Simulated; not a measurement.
## Nudged elastic band run: BFH4

input.yaml

```yaml
crystal:
  periodic: [false, false, false]
  atoms:
    - { symbol: B, position_ang: [-0.00963, 0.45899, 0.024435] }
    - { symbol: F, position_ang: [-0.021107, 0.950352, 1.249431] }
    - { symbol: H, position_ang: [1.061575, 0.289656, -0.505598] }
    - { symbol: H, position_ang: [-1.071497, 0.222267, -0.49852] }
    - { symbol: H, position_ang: [0.077811, -2.37222, 0.647046] }
    - { symbol: H, position_ang: [0.074249, -2.074945, 1.347407] }
basis:
  gaussian: { orbitals: def2-SVP }
hamiltonian:
  xc: b3lyp
  dispersion: d4
neb:
  order_check: false
  images: 7
  f_tol: 0.05
  max_iterations: 60
  final_atoms:
    - { symbol: B, position_ang: [0.01405288, -0.35298443, -0.24932561] }
    - { symbol: F, position_ang: [0.01191469, -0.05066743, 1.69696379] }
    - { symbol: H, position_ang: [1.0375067, 0.22345775, -0.51552343] }
    - { symbol: H, position_ang: [-1.04455731, 0.15975403, -0.50810873] }
    - { symbol: H, position_ang: [0.0514346, -1.55777178, -0.1105576] }
    - { symbol: H, position_ang: [0.04104944, -0.94768814, 1.95075257] }
  initial_path:
    images:
      - { positions_ang: [[-0.00963, 0.45899, 0.024435], [-0.021107, 0.950352, 1.249431], [1.061575, 0.289656, -0.505598], [-1.071497, 0.222267, -0.49852], [0.077811, -2.37222, 0.647046], [0.074249, -2.074945, 1.347407]] }
      - { positions_ang: [[-0.00743373, 0.34582997, 0.02013864], [-0.01601792, 0.70721716, 1.35632468], [1.05358614, 0.22187566, -0.52612031], [-1.06146688, 0.17032527, -0.52079997], [0.07441969, -2.1326518, 0.59849466], [0.06831369, -1.83849625, 1.33616329]] }
      - { positions_ang: [[-0.00523745, 0.23266994, 0.01584228], [-0.01092883, 0.46408231, 1.46321836], [1.04559727, 0.15409531, -0.54664262], [-1.05143675, 0.11838355, -0.54307993], [0.07102839, -1.89308361, 0.54994333], [0.06237838, -1.60204751, 1.32491958]] }
      - { positions_ang: [[-0.00304118, 0.11950992, 0.01154593], [-0.00583975, 0.22094747, 1.57011204], [1.03760841, 0.08631497, -0.56716493], [-1.04140663, 0.06644182, -0.5653599], [0.06763708, -1.65351541, 0.50139199], [0.05644308, -1.36559876, 1.31367587]] }
      - { positions_ang: [[-0.00084491, 0.00634989, 0.00724957], [-0.00075067, -0.02218738, 1.67700572], [1.02961954, 0.01853463, -0.58768724], [-1.03137651, 0.01450009, -0.58763987], [0.06424578, -1.41394722, 0.45284066], [0.05050777, -1.12915001, 1.30243215]] }
      - { positions_ang: [[0.00287954, -0.08348369, -0.05689423], [0.00241567, -0.02930739, 1.68199524], [1.03159133, 0.06976541, -0.56964628], [-1.03467171, 0.05081357, -0.56775708], [0.06104298, -1.44990336, 0.31199109], [0.04814319, -1.08378455, 1.46451226]] }
      - { positions_ang: [[0.00660398, -0.17331727, -0.12103802], [0.00558201, -0.0364274, 1.68698476], [1.03356312, 0.12099619, -0.55160533], [-1.03796691, 0.08712706, -0.5478743], [0.05784019, -1.4858595, 0.17114153], [0.0457786, -1.03841908, 1.62659236]] }
      - { positions_ang: [[0.01032843, -0.26315085, -0.18518181], [0.00874835, -0.04354742, 1.69197427], [1.03553491, 0.17222697, -0.53356438], [-1.04126211, 0.12344054, -0.52799151], [0.05463739, -1.52181564, 0.03029196], [0.04341402, -0.99305361, 1.78867247]] }
      - { positions_ang: [[0.01405288, -0.35298443, -0.24932561], [0.01191469, -0.05066743, 1.69696379], [1.0375067, 0.22345775, -0.51552343], [-1.04455731, 0.15975403, -0.50810873], [0.0514346, -1.55777178, -0.1105576], [0.04104944, -0.94768814, 1.95075257]] }
```

Launched with:

```bash
$ dft run input.yaml --threads 1 --pin off --max-ram 2048MiB --backend cpu --events-out ev --progress --plain --runs-dir out
```

Output, in part (warnings, iteration lines, the closing report on the highest movable image, with atoms numbered from 0):

```
NEB end point (image 0): max|allowed force component| = 7.413e-3 eV/Å (the criterion of neb.relax_end_points is 1.000e-2)
NEB end point (image 8): max|allowed force component| = 2.189e-2 eV/Å (the criterion of neb.relax_end_points is 1.000e-2)
NEB iter   1: max|band force component| = 3.983e0 eV/Å  barrier→ = 2.7081 eV  barrier← = 1.3915 eV  Δτ_max = 0.2000 Å  (180 SCF iters)
NEB iter   2: max|band force component| = 2.576e0 eV/Å  barrier→ = 1.7614 eV  barrier← = 0.4448 eV  Δτ_max = 0.2000 Å  (175 SCF iters)
NEB iter   3: max|band force component| = 4.364e0 eV/Å  barrier→ = 1.9974 eV  barrier← = 0.6808 eV  Δτ_max = 0.1044 Å  (172 SCF iters)
NEB iter   4: max|band force component| = 3.946e0 eV/Å  barrier→ = 2.3048 eV  barrier← = 0.9882 eV  Δτ_max = 0.0996 Å  (166 SCF iters)
NEB iter   5: max|band force component| = 2.383e0 eV/Å  barrier→ = 1.7528 eV  barrier← = 0.4362 eV  Δτ_max = 0.0914 Å  (159 SCF iters)
NEB iter   6: max|band force component| = 7.873e-1 eV/Å  barrier→ = 1.5978 eV  barrier← = 0.2813 eV  Δτ_max = 0.0514 Å  (149 SCF iters)
NEB iter   7: max|band force component| = 6.135e-1 eV/Å  barrier→ = 1.5873 eV  barrier← = 0.2707 eV  CI = image 6  Δτ_max = 0.1522 Å  (150 SCF iters)
NEB iter   8: max|band force component| = 1.940e0 eV/Å  barrier→ = 1.7309 eV  barrier← = 0.4144 eV  CI = image 6  Δτ_max = 0.0387 Å  (159 SCF iters)
NEB iter   9: max|band force component| = 3.743e-1 eV/Å  barrier→ = 1.7149 eV  barrier← = 0.3983 eV  CI = image 6  Δτ_max = 0.0719 Å  (151 SCF iters)
NEB iter  10: max|band force component| = 9.689e-1 eV/Å  barrier→ = 1.7112 eV  barrier← = 0.3947 eV  CI = image 6  Δτ_max = 0.0363 Å  (151 SCF iters)
NEB iter  11: max|band force component| = 4.878e-1 eV/Å  barrier→ = 1.7103 eV  barrier← = 0.3938 eV  CI = image 6  Δτ_max = 0.0364 Å  (141 SCF iters)
NEB iter  12: max|band force component| = 9.574e-2 eV/Å  barrier→ = 1.7103 eV  barrier← = 0.3937 eV  CI = image 6  Δτ_max = 0.0556 Å  (139 SCF iters)
NEB iter  13: max|band force component| = 2.109e-1 eV/Å  barrier→ = 1.7103 eV  barrier← = 0.3937 eV  CI = image 6  Δτ_max = 0.0281 Å  (136 SCF iters)
NEB iter  14: max|band force component| = 9.989e-2 eV/Å  barrier→ = 1.7103 eV  barrier← = 0.3937 eV  CI = image 6  Δτ_max = 0.0561 Å  (129 SCF iters)
NEB iter  15: max|band force component| = 1.529e-1 eV/Å  barrier→ = 1.7103 eV  barrier← = 0.3937 eV  CI = image 6  Δτ_max = 0.0280 Å  (128 SCF iters)
NEB iter  16: max|band force component| = 2.314e-2 eV/Å  barrier→ = 1.7103 eV  barrier← = 0.3937 eV  CI = image 6  Δτ_max = 0.0000 Å  (269 SCF iters)
Total energy: -3454.37647952 eV, -126.9459941619 hartree
Atom 0 at     0.010974    -0.224267     0.019556 Å, force    -0.000107    -0.000182     0.000137 eV/Å
Atom 1 at     0.013170     0.050366     1.634115 Å, force    -0.000033     0.000251     0.000276 eV/Å
Atom 2 at     1.056620     0.122065    -0.455859 Å, force    -0.000017    -0.000058    -0.000111 eV/Å
Atom 3 at    -1.057867     0.063640    -0.443079 Å, force     0.000039     0.000098    -0.000060 eV/Å
Atom 4 at     0.048218    -1.517774     0.278079 Å, force     0.000144     0.000071     0.000056 eV/Å
Atom 5 at     0.040286    -1.019930     1.231388 Å, force    -0.000027    -0.000181    -0.000299 eV/Å
Dipole moment:     0.007837    -0.270852     0.058906 e Å
```

The run converged. A vibrational analysis at the climbing image gives one clearly imaginary mode, 1139i cm⁻¹: a first-order saddle point. The orbitals stay closed-shell, which can raise the energy where a bond breaks towards radicals; this wasn't checked here.

Final band (atoms are numbered from 1 in the order of the input):

```
image  path coordinate (Å)  energy (kcal/mol)  B1–F2 (Å)  H5–H6 (Å)  B1–H5 (Å)
    0                 0.00                0.0       1.32       0.76       2.90
    1                 0.34                0.2       1.32       0.76       2.61
    2                 0.67                1.1       1.32       0.76       2.29
    3                 1.01                3.8       1.33       0.76       2.01
    4                 1.35               10.9       1.36       0.77       1.72
    5                 1.69               26.6       1.47       0.85       1.47
    6                 2.02               39.4       1.64       1.08       1.32
    7                 2.48               32.2       1.90       1.57       1.23
    8                 2.94               30.4       1.97       2.15       1.21
```

Time of the run: 98 s on 1 thread of Arm Neoverse V1, on a shared host, peak memory 0.092 GiB.
